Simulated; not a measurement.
Input for the program: R-CCSD(T)/def2-QZVPPD on PH3 (SMILES P). Files ending in .json are basis or fitting sets from the Basis Set Exchange.

Input:
```yaml
crystal:
  periodic: [false, false, false]
  atoms:
    - {symbol: P, position_ang: [-0.02368630, 0.12211135, -0.47461598]}
    - {symbol: H, position_ang: [1.38807192, -0.00196129, -0.46009729]}
    - {symbol: H, position_ang: [-0.23775009, -1.26422134, -0.27260405]}
    - {symbol: H, position_ang: [-0.11148580, 0.02546532, -1.88833417]}
basis:
  gaussian:
    orbitals: def2-QZVPPD.json
magnetization: {spin_polarized: false}
correlation: {method: ccsd_t, electrons: outside_noble_gas}
scf: {lower_state_search: off}
```

### Question
Predict the final total energy.

### Answer
-342.7106 hartree (reference determinant -342.4942, T1 diagnostic 0.014).

### Question
How many basis functions does it have, and what does it roughly cost on one machine?

### Answer
175 functions; about 11 core-seconds (a rough figure).
